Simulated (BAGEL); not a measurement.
# PH2 (SMILES [PH2]): CASPT2(7,6)/6-31G(d) (density fitting with cc-pvqz-jkfit, spherical functions)

Aim: the energy change on altering one bond length of PH2 at CASPT2(7,6)/6-31G* (density fitting with cc-pvqz-jkfit, spherical functions), from 2 runs. 

Program for the calculation: BAGEL 1.2.2.

3 further runs of the same task are left out: 1 that didn't finish, 2 set aside as unsound or not needed.

**1. The system as given**

PH2: 3 atoms, total charge 0, spin state doublet. SMILES: `[PH2]`. The coordinates come from a PBE0-D4/def2-TZVP relaxation.

Bond lengths: P1–H2 1.424 Å, P1–H3 1.424 Å. Angles: H2–P1–H3 91.5°.

**2. A single-point energy at CASPT2(7,6)/6-31G(d) (density fitting with cc-pvqz-jkfit, spherical functions)**

File caspt2.json:

```json
{ "bagel": [

{
  "title": "molecule",
  "basis": "6-31gs.json",
  "df_basis": "cc-pvqz-jkfit",
  "angstrom": true,
  "geometry": [
    { "atom": "P", "xyz": [    0.525730,   -0.309370,    0.258210 ] },
    { "atom": "H", "xyz": [    0.114640,    1.051490,    0.176750 ] },
    { "atom": "H", "xyz": [   -0.640370,   -0.742120,   -0.434970 ] }
  ]
},
{ "title": "hf", "charge": 1 },
{ "title": "casscf", "nstate": 1, "nact": 6, "nclosed": 5, "nspin": 1, "maxiter": 200, "natocc": true },
{ "title": "print", "file": "orbitals.molden", "orbitals": true },
{ "title": "smith", "method": "caspt2", "ms": true, "xms": true, "sssr": true, "shift": 0.0, "ncore": 5 }

]}
```

The basis set 6-31G* is read from a file made from the Basis Set Exchange's data (not shown).

On the command line:

```sh
BAGEL_NUM_THREADS=1 BAGEL caspt2.json > caspt2.out
```

Standard output:

```text
* using 1 threads per process

  ===============================================================
  ===============================================================

  *** Geometry ***

  { "atom" : "P", "xyz" : [      0.993486,     -0.584625,      0.487946 ] },
  { "atom" : "H", "xyz" : [      0.216638,      1.987028,      0.334009 ] },
  { "atom" : "H", "xyz" : [     -1.210124,     -1.402404,     -0.821974 ] },

  Number of auxiliary basis functions:      250

  Since a DF basis is specified, we compute 2- and 3-index integrals:
    o Being stored without compression. Storage requirement is 0.001 GB

  Number of basis functions:       22
  Number of electrons      :       17

    * METHOD: MOLECULE                             0.04

  *** RHF ***

  === Nuclear Repulsion ===
    11.4083856825

      * DIIS with orbital gradients will be used.

  === RHF iteration (6-31gs.json) ===
      0       -341.46735041          0.01901813           0.00
      1       -341.50320262          0.00392934           0.00
      2       -341.50440068          0.00085011           0.00
      3       -341.50448001          0.00016202           0.00
      4       -341.50448355          0.00002526           0.00
      5       -341.50448363          0.00000404           0.00
      6       -341.50448363          0.00000038           0.00
      7       -341.50448364          0.00000008           0.00
      8       -341.50448364          0.00000001           0.00
    * SCF iteration converged.

    * Permanent dipole moment:
           (    0.313735,    -0.184619,     0.154092) a.u.

    * METHOD: HF                                   0.05

  ---------------------------
      CASSCF calculation
  ---------------------------

    * nstate   :      1
    * nclosed  :      5
    * nact     :      6
    * nvirt    :     11
  === CASSCF iteration (6-31gs.json) ===

    * Using the second-order algorithm

      0  0      -341.84387858     3.10e-02      0.01

      1  0      -341.87611695     3.80e-03      0.02

      2  0      -341.87940647     7.32e-04      0.02

      3  0      -341.87978730     3.53e-04      0.02

      4  0      -341.87990758     2.05e-04      0.02

      5  0      -341.87994456     1.20e-04      0.02

      6  0      -341.87995587     6.98e-05      0.02

      7  0      -341.87995933     3.98e-05      0.02

      8  0      -341.87996039     2.25e-05      0.02

      9  0      -341.87996071     1.26e-05      0.02

     10  0      -341.87996081     7.01e-06      0.02

     11  0      -341.87996084     3.90e-06      0.02

     12  0      -341.87996085     2.16e-06      0.02

     13  0      -341.87996086     1.20e-06      0.02

     14  0      -341.87996086     6.65e-07      0.02

     15  0      -341.87996086     3.68e-07      0.02

     16  0      -341.87996086     2.04e-07      0.02

     17  0      -341.87996086     1.13e-07      0.02

     18  0      -341.87996086     6.25e-08      0.02

     19  0      -341.87996086     3.46e-08      0.02

     20  0      -341.87996086     1.91e-08      0.02

     21  0      -341.87996086     1.06e-08      0.02

     22  0      -341.87996086     5.96e-09      0.02

    * Second-order optimization converged. *

     guess   0:   closed 111...               open ...1..

  === FCI iteration ===

      0  0      -341.84317550     1.23e-02      0.00
      1  0      -341.87879133     2.58e-03      0.00
      2  0      -341.87991675     4.39e-04      0.00
      3  0      -341.87995697     1.30e-04      0.00
      4  0      -341.87996065     3.23e-05      0.00
      5  0      -341.87996085     7.63e-06      0.00
      6  0      -341.87996086     1.69e-06      0.00
      7  0      -341.87996086     3.04e-07      0.00
      8  0      -341.87996086     5.96e-08      0.00
      9  0      -341.87996086     1.18e-08      0.00
     10  0      -341.87996086     2.67e-09      0.00
     11  0      -341.87996086     5.12e-10      0.00
     12  0 *    -341.87996086     8.35e-11      0.00

     * ci vector, state   0, <S^2> = 0.7500
       222a..     0.9842532857
       22.a2.     0.0746834335
       2.2a.2     0.0538838017
       2ababa     0.0519715717
       22.a.2     0.0519581351
       2baaba     0.0518590054
       2baaab     0.0513410852
       2abaab     0.0503744677

    * METHOD: CASSCF                               0.53

    * METHOD: PRINT                                0.00

  === SMITH program ===

    * freezing 5 orbitals

    * Approximate memory requirement for SMITH calulation per MPI process:
      o Storage requirement for T-amplitude, lambda, and residual is 0.00 GB
      o Storage requirement for MO integrals is 0.00 GB
    * Calculating and saving rdm4f

    * Zeroth order energy : state  0       -3.5873083995

    * CASPT2 iteration is performed using redundant basis

      ---- iteration ----

        0    -0.06629698     0.01088204      0.01
        1    -0.06696999     0.00110190      0.01
        2    -0.06698380     0.00010619      0.01
        3    -0.06698389     0.00001338      0.01
        4    -0.06698389     0.00000185      0.01
        5    -0.06698389     0.00000017      0.01

      -------------------

    * CASPT2 energy : state  0     -341.9469447454
        reference weight              0.9693913670

    * METHOD: SMITH                                0.15

  ===============================================================
```

Run time: 0.93 s. Hardware: 1 thread of Arm Neoverse V2, shared host.

**3. The distorted shape, same level**

File calc.json:

```json
{ "bagel": [

{
  "title": "molecule",
  "basis": "6-31gs.json",
  "df_basis": "cc-pvqz-jkfit",
  "angstrom": "true",
  "geometry": [
    { "atom": "P", "xyz": [       1.019026,      -1.942362,       0.355960 ] },
    { "atom": "H", "xyz": [       0.114640,       1.051490,       0.176750 ] },
    { "atom": "H", "xyz": [      -0.147074,      -2.375112,      -0.337220 ] }
  ]
},

{
  "title": "hf",
  "charge": 1
},

{
  "title": "casscf",
  "nstate": 1,
  "nact": 6,
  "nclosed": 5,
  "nspin": 1,
  "maxiter": 200,
  "natocc": "true"
},

{
  "title": "print",
  "file": "orbitals.molden",
  "orbitals": "true"
},

{
  "title": "smith",
  "method": "caspt2",
  "ms": "true",
  "xms": "true",
  "sssr": "true",
  "shift": 0.0,
  "ncore": 5
}

]}
```

The basis set 6-31G* is read from a file made from the Basis Set Exchange's data (not shown).

On the command line:

```sh
BAGEL_NUM_THREADS=1 BAGEL calc.json > calc.out
```

Standard output:

```text
* using 1 threads per process

  ===============================================================
  ===============================================================

  *** Geometry ***

  { "atom" : "P", "xyz" : [      1.925680,     -3.670532,      0.672667 ] },
  { "atom" : "H", "xyz" : [      0.216638,      1.987028,      0.334009 ] },
  { "atom" : "H", "xyz" : [     -0.277930,     -4.488311,     -0.637253 ] },

  Number of auxiliary basis functions:      250

  Since a DF basis is specified, we compute 2- and 3-index integrals:
    o Being stored without compression. Storage requirement is 0.001 GB

  Number of basis functions:       22
  Number of electrons      :       17

    * METHOD: MOLECULE                             0.04

  *** RHF ***

  === Nuclear Repulsion ===
     8.2606730207

      * DIIS with orbital gradients will be used.

  === RHF iteration (6-31gs.json) ===
      0       -341.25203588          0.02204758           0.00
      1       -341.29088914          0.01110112           0.00
      2       -341.30592215          0.00171592           0.00
      3       -341.30632264          0.00036398           0.00
      4       -341.30634731          0.00010375           0.00
      5       -341.30634982          0.00002990           0.00
      6       -341.30635000          0.00000529           0.00
      7       -341.30635000          0.00000093           0.00
      8       -341.30635000          0.00000011           0.00
      9       -341.30635000          0.00000004           0.00
     10       -341.30635000          0.00000001           0.00
     11       -341.30635000          0.00000000           0.00
    * SCF iteration converged.

    * Permanent dipole moment:
           (    0.675880,    -1.353158,     0.229114) a.u.

    * METHOD: HF                                   0.06

  ---------------------------
      CASSCF calculation
  ---------------------------

    * nstate   :      1
    * nclosed  :      5
    * nact     :      6
    * nvirt    :     11
  === CASSCF iteration (6-31gs.json) ===

    * Using the second-order algorithm

      0  0      -341.75609075     2.29e-02      0.01

      1  0      -341.77915233     1.89e-03      0.02

      2  0      -341.77979329     3.57e-04      0.02

      3  0      -341.77987911     2.22e-04      0.02

      4  0      -341.77992193     1.49e-04      0.02

      5  0      -341.77994212     9.91e-05      0.02

      6  0      -341.77995119     6.51e-05      0.02

      7  0      -341.77995512     4.24e-05      0.02

      8  0      -341.77995679     2.75e-05      0.02

      9  0      -341.77995749     1.77e-05      0.03

     10  0      -341.77995778     1.13e-05      0.02

     11  0      -341.77995790     7.26e-06      0.02

     12  0      -341.77995794     4.64e-06      0.02

     13  0      -341.77995796     2.97e-06      0.02

     14  0      -341.77995797     1.89e-06      0.02

     15  0      -341.77995798     1.21e-06      0.02

     16  0      -341.77995798     7.70e-07      0.02

     17  0      -341.77995798     4.91e-07      0.02

     18  0      -341.77995798     3.13e-07      0.02

     19  0      -341.77995798     2.00e-07      0.02

     20  0      -341.77995798     1.27e-07      0.02

     21  0      -341.77995798     8.11e-08      0.02

     22  0      -341.77995798     5.17e-08      0.02

     23  0      -341.77995798     3.30e-08      0.02

     24  0      -341.77995798     2.10e-08      0.02

     25  0      -341.77995798     1.34e-08      0.02

     26  0      -341.77995798     8.54e-09      0.02

    * Second-order optimization converged. *

     guess   0:   closed 111...               open ...1..

  === FCI iteration ===

      0  0      -341.63048893     1.36e-02      0.00
      1  0      -341.76020682     6.57e-03      0.00
      2  0      -341.77279597     2.96e-03      0.00
      3  0      -341.77744718     1.80e-03      0.00
      4  0      -341.77935418     1.22e-03      0.00
      5  0      -341.77990322     4.43e-04      0.00
      6  0      -341.77995416     1.09e-04      0.00
      7  0      -341.77995754     3.53e-05      0.00
      8  0      -341.77995793     1.09e-05      0.00
      9  0      -341.77995797     4.13e-06      0.00
     10  0      -341.77995798     1.53e-06      0.00
     11  0      -341.77995798     7.72e-07      0.00
     12  0      -341.77995798     2.97e-07      0.00
     13  0      -341.77995798     1.23e-07      0.00
     14  0      -341.77995798     5.48e-08      0.00
     15  0      -341.77995798     2.18e-08      0.00
     16  0      -341.77995798     6.18e-09      0.00
     17  0      -341.77995798     1.79e-09      0.00
     18  0      -341.77995798     4.33e-10      0.00
     19  0 *    -341.77995798     8.17e-11      0.00

     * ci vector, state   0, <S^2> = 0.7500
       222a..     0.7353664371
       22.a2.     0.5097857456
       22aba.     0.3460521927
       22baa.     0.1731686680
       22aab.     0.1728835247
       2.2a.2     0.0821568290
       2..a22     0.0569719556

    * METHOD: CASSCF                               0.64

    * METHOD: PRINT                                0.00

  === SMITH program ===

    * freezing 5 orbitals

    * Approximate memory requirement for SMITH calulation per MPI process:
      o Storage requirement for T-amplitude, lambda, and residual is 0.00 GB
      o Storage requirement for MO integrals is 0.00 GB
    * Calculating and saving rdm4f

    * Zeroth order energy : state  0       -2.9449315625

    * CASPT2 iteration is performed using redundant basis

      ---- iteration ----

        0    -0.06480735     0.00687904      0.01
        1    -0.06512301     0.00063424      0.01
        2    -0.06512843     0.00006332      0.01
        3    -0.06512846     0.00000658      0.01
        4    -0.06512846     0.00000090      0.01

      -------------------

    * CASPT2 energy : state  0     -341.8450864404
        reference weight              0.9678949956

    * METHOD: SMITH                                0.14

  ===============================================================
```

It took 1.1 s on 1 thread of Arm Neoverse V2, shared host.

**4. What came out**

At CASPT2(7,6)/6-31G* (density fitting with cc-pvqz-jkfit, spherical functions), 5 core orbitals frozen:

| quantity | value |
| --- | --- |
| first shape: total energy | -341.94694 Eh |
| distorted shape: total energy | -341.84509 Eh |
| energy change with the P1–H2 bond stretched from 1.424 to 3.133 Å | 2.772 eV |

What this shows: With the P1–H2 bond stretched from 1.424 to 3.133 Å the energy rises by 2.77 eV (267 kJ/mol). The first shape isn't relaxed at this level, so the change isn't measured from a minimum. 
